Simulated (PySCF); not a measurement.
These are PBE-D3(BJ)/def2-TZVP // CAM-B3LYP-D3(BJ)/def2-TZVP (PySCF) values and carry that method's errors. All species are isolated molecules in the gas phase. 

Reference species (SMILES): `C1CC1=C` (neutral, multiplicity 1).

HOMO: -6.30 eV
HOMO–LUMO gap: 5.46 eV
S1 oscillator strength: 0.000
dipole moment: 0.46 D

Changed species: `C#CCC`.

Question: Predict the effect on the HOMO, HOMO–LUMO gap, S1 oscillator strength and dipole moment.

Answer: the HOMO decreases by 0.16 eV, to -6.46 eV; the HOMO–LUMO gap goes up by 1.08 eV, to 6.54 eV; the S1 oscillator strength hardly moves; the dipole moment rises by 0.39 D, to 0.85 D.
